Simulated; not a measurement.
## How the smallest direct gap on the k points sampled of litharge SnO moves with the method

No measured value is used here.

| level (code) | value (eV) | cell (Å³/atom) |
|---|---|---|
| LDA | 2.01 | 17.46 |
| PBE | 1.99 | 17.46 |
| r²SCAN+SOC | 2.32 | 17.46 |
| B3LYP (VWN-RPA form) | 3.33 | 17.46 |
| HSE06 | 2.68 | 17.46 |
| Hartree–Fock | 9.69 | 26.87 |
| G0W0@HSE06 | 3.23 | 17.46 |

At these levels the smallest gap is indirect and lower: LDA 0.13, PBE 0.06, r²SCAN+SOC 0.18, B3LYP (VWN-RPA form) 1.12, HSE06 0.42, Hartree–Fock 9.33, G0W0@HSE06 0.91 eV. Computed values are for a static lattice. Levels without +SOC have no spin–orbit coupling; where heavier elements are present it shifts gaps, mostly down, and can invert bands.  Hartree–Fock: without a dispersion term the layers drifted far apart on relaxation (c = 7.59 Å against 4.84 Å in the measured cell), and SnO's gap depends strongly on the layer spacing, so this row's difference from the others mixes structure with method. G0W0@HSE06: filled d or f shells below the valence bands can shift G0W0 gaps through exchange with them, which wasn't tested here. G0W0@HSE06: GW on a hybrid start was not checked against another program. Values are at the measured cell; Hartree–Fock at the level's own relaxed cell. Cutoffs and k meshes differ between the levels. The program's density-functional and Hartree–Fock values are scalar-relativistic unless marked +SOC, with PAW data made under PBE.

The program is a quantum-chemistry and plane-wave code.
